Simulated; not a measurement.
A geometry relaxed with B3LYP-D3(BJ)/def2-TZVP run with an electronic-structure code, charge 0, multiplicity 1:

```xyz
14

C      1.9424     0.2273    -0.0583
C      0.4810     0.3484    -0.4799
C     -0.4810    -0.3484     0.4799
C     -1.9424    -0.2273     0.0583
H      2.2501    -0.8200    -0.0053
H      2.6062     0.7338    -0.7614
H      2.1040     0.6680     0.9286
H      0.2073     1.4061    -0.5564
H      0.3523    -0.0709    -1.4834
H     -0.2073    -1.4061     0.5564
H     -0.3523     0.0709     1.4834
H     -2.6062    -0.7338     0.7614
H     -2.2501     0.8200     0.0053
H     -2.1040    -0.6680    -0.9286
```

Task: Write the SMILES and the bond lengths and angles.

Result: `CCCC`
Bond lengths (Å): C1–C2 1.526, C1–H5 1.093, C1–H6 1.092, C1–H7 1.093, C2–C3 1.527, C2–H8 1.095, C2–H9 1.095, C3–C4 1.526, C3–H10 1.095, C3–H11 1.095, C4–H12 1.092, C4–H13 1.093, C4–H14 1.093. Bond angles (°): C2–C1–H5 111.0, C2–C1–H6 111.6, C2–C1–H7 111.0, H5–C1–H6 107.7, H5–C1–H7 107.5, H6–C1–H7 107.7, C1–C2–C3 113.2, C1–C2–H8 109.6, C1–C2–H9 109.6, C3–C2–H8 109.1, C3–C2–H9 109.1, H8–C2–H9 106.0, C2–C3–C4 113.2, C2–C3–H10 109.1, C2–C3–H11 109.1, C4–C3–H10 109.6, C4–C3–H11 109.6, H10–C3–H11 106.0, C3–C4–H12 111.6, C3–C4–H13 111.0, C3–C4–H14 111.0, H12–C4–H13 107.7, H12–C4–H14 107.7, H13–C4–H14 107.5.
